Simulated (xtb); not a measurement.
# C2H3N (2H-azirine): GFN0-xTB

What is the energy change on altering one bond length of C2H3N (2H-azirine) at GFN0-xTB? 

The results are computed with xtb 6.7.1 later snapshot.

7 further runs of the same task are left out: 7 set aside as unsound or not needed.

## Step 1: The structure to begin with

The species is C2H3N (6 atoms), meant as a singlet with charge 0. SMILES: `C1=NC1`. The shape is that of a GFN2-xTB optimisation.

Bond lengths: C1–N2 1.250 Å, C1–C3 1.451 Å, N2–C3 1.501 Å, C1–H4 1.063 Å, C3–H5 1.082 Å, C3–H6 1.082 Å. Angles: C1–N2–C3 62.9°, N2–C1–C3 67.0°, C1–C3–N2 50.1°, N2–C1–H4 145.0°, C3–C1–H4 147.9°, C1–C3–H5 120.2°, C1–C3–H6 120.2°, N2–C3–H5 117.2°, N2–C3–H6 117.2°, H5–C3–H6 115.7°.

## Step 2: Energy and forces at GFN0-xTB

File struc.tmol:

```
$coord
     -1.046511430557     -1.055166376207     -0.548511904934  c
      0.761030504909     -1.964313614765      0.669322096081  n
      0.702260022433      0.853022372656      0.353794525052  c
     -2.730521969256     -1.480033500807     -1.557002045863  h
      2.069722537996      1.678114593190     -0.922035170727  h
      0.244020334473      1.968357628671      2.004432500391  h
$end
```

Launch:

```bash
xtb struc.tmol --gfn 0 --json --grad --parallel 1 > struc.out 2> xtb.err
```

Log, cut to the lines that bear on the results:

```text
* xtb version 6.7.1
[...]
          :  # basis functions                  18          :
[...]
          :  # electrons                        16          :
[...]
 Zeroth order Hamiltonian       ...        0 min,  0.000 sec ( 20.690%)
[...]
         ::                     SUMMARY                     ::
         :::::::::::::::::::::::::::::::::::::::::::::::::::::
         :: total energy              -8.762242729142 Eh    ::
         :: gradient norm              0.034781071849 Eh/a0 ::
         :: HOMO-LUMO gap              4.273962073944 eV    ::
         ::.................................................::
         :: H0 energy                 -8.840836836000 Eh    ::
         :: repulsion energy           0.138316854145 Eh    ::
         :: electrostat energy        -0.036471418087 Eh    ::
         :: -> Gsolv                   0.000000000000 Eh    ::
         ::    -> Gsasa                0.000000000000 Eh    ::
         ::    -> Gshift               0.000000000000 Eh    ::
         :: dispersion energy         -0.000830198739 Eh    ::
         :: short-range corr.         -0.022421130460 Eh    ::
         :: add. restraining           0.000000000000 Eh    ::
         :: total charge               0.000000000000 e     ::
         :::::::::::::::::::::::::::::::::::::::::::::::::::::
[...]
         8        2.0000           -0.4388367             -11.9414 (HOMO)
         9                         -0.2817715              -7.6674 (LUMO)
[...]
     #   Z          covCN         q      C6AA      α(0)
     1   6          2.817     0.180    25.478     8.244
     2   7          1.814    -0.530    35.091     8.809
     3   6          3.734     0.095    21.365     6.675
     4   1          0.927     0.081     1.969     2.194
     5   1          0.925     0.087     1.911     2.162
     6   1          0.925     0.087     1.911     2.162
[...]
     #   Z sym  total        # sym  WBO       # sym  WBO       # sym  WBO
 ---------------------------------------------------------------------------
     1   6      3.836 --     2      1.886     3      0.984     4      0.966
     2   7      2.849 --     1      1.886     3      0.907
     3   6      3.859 --     1      0.984     5      0.976     6      0.976
                             2      0.907
     4   1      0.993 --     1      0.966
     5   1      0.996 --     3      0.976
     6   1      0.996 --     3      0.976
 ---------------------------------------------------------------------------
[...]
          | TOTAL ENERGY               -8.762242729142 Eh   |
          | GRADIENT NORM               0.034781071849 Eh/α |
          | HOMO-LUMO GAP               4.273962073944 eV   |
           -------------------------------------------------
[...]
```

Standard error:

```text
normal termination of xtb
```

Run time: 0.017 s. Hardware: 1 thread of Arm Neoverse V2, shared host.

## Step 3: The distorted shape, same level

File start.xyz:

```xyz
6
C2H3N
C     -0.42011    -0.52464    -0.21020
N      0.53640    -1.00574     0.43425
C      0.50530     0.48513     0.26728
H     -1.44493    -0.78320    -0.82393
H      1.22893     0.92175    -0.40786
H      0.26281     1.07534     1.14076
```

Launch:

```bash
xtb start.xyz --grad --gfn0 -P 1 > start.out 2> xtb.err
```

Log, cut to the lines that bear on the results:

```text
* xtb version 6.7.1
[...]
[WARNING] Please study the warnings concerning your input carefully
-1- prog_main_parseArguments: The use of '--gfn0' is discouraged, please use '--gfn 0' next time
########################################################################
[...]
          :  # basis functions                  18          :
[...]
          :  # electrons                        16          :
[...]
 Zeroth order Hamiltonian       ...        0 min,  0.000 sec ( 19.551%)
[...]
         ::                     SUMMARY                     ::
         :::::::::::::::::::::::::::::::::::::::::::::::::::::
         :: total energy              -8.750204205212 Eh    ::
         :: gradient norm              0.099747467892 Eh/a0 ::
         :: HOMO-LUMO gap              4.281022781494 eV    ::
         ::.................................................::
         :: H0 energy                 -8.812257997110 Eh    ::
         :: repulsion energy           0.121675887661 Eh    ::
         :: electrostat energy        -0.036250897631 Eh    ::
         :: -> Gsolv                   0.000000000000 Eh    ::
         ::    -> Gsasa                0.000000000000 Eh    ::
         ::    -> Gshift               0.000000000000 Eh    ::
         :: dispersion energy         -0.000830758166 Eh    ::
         :: short-range corr.         -0.022540439966 Eh    ::
         :: add. restraining           0.000000000000 Eh    ::
         :: total charge               0.000000000000 e     ::
         :::::::::::::::::::::::::::::::::::::::::::::::::::::
[...]
         8        2.0000           -0.4389625             -11.9448 (HOMO)
         9                         -0.2816379              -7.6638 (LUMO)
[...]
     #   Z          covCN         q      C6AA      α(0)
     1   6          2.760     0.187    25.354     8.219
     2   7          1.814    -0.531    35.121     8.813
     3   6          3.734     0.095    21.364     6.675
     4   1          0.870     0.077     2.021     2.226
     5   1          0.925     0.086     1.918     2.166
     6   1          0.925     0.086     1.918     2.166
[...]
          | TOTAL ENERGY               -8.750204205212 Eh   |
          | GRADIENT NORM               0.099747467892 Eh/α |
          | HOMO-LUMO GAP               4.281022781494 eV   |
           -------------------------------------------------
[...]
```

Standard error:

```text
normal termination of xtb
```

Run time: 0.017 s. Hardware: 1 thread of Arm Neoverse V2, shared host.

## Step 4: Results

At GFN0-xTB:

| quantity | value |
| --- | --- |
| first shape: total energy | -8.76224 Eh |
| first shape: dipole moment | 3.87 D |
| first shape: HOMO energy | -11.94 eV |
| first shape: LUMO energy | -7.67 eV |
| first shape: HOMO–LUMO gap | 4.27 eV |
| first shape: dispersion energy | -2.18 kJ/mol |
| first shape: largest force on an atom | 1.231 eV/Å |
| first shape: mean polarisability (D4 model) | 30.2 bohr³ |
| distorted shape: total energy | -8.75020 Eh |
| distorted shape: dipole moment | 3.71 D |
| distorted shape: HOMO energy | -11.94 eV |
| distorted shape: LUMO energy | -7.66 eV |
| distorted shape: HOMO–LUMO gap | 4.28 eV |
| distorted shape: dispersion energy | -2.18 kJ/mol |
| distorted shape: largest force on an atom | 3.498 eV/Å |
| distorted shape: mean polarisability (D4 model) | 30.3 bohr³ |
| energy change with the C1–H4 bond stretched from 1.063 to 1.222 Å | 0.328 eV |

In words: With the C1–H4 bond stretched from 1.063 to 1.222 Å the energy rises by 0.33 eV (7.6 kcal/mol). The first shape isn't relaxed at this level, so the change isn't measured from a minimum. The largest force (first shape) is 1.23 eV/Å: the shape isn't a stationary point for this species at this level.
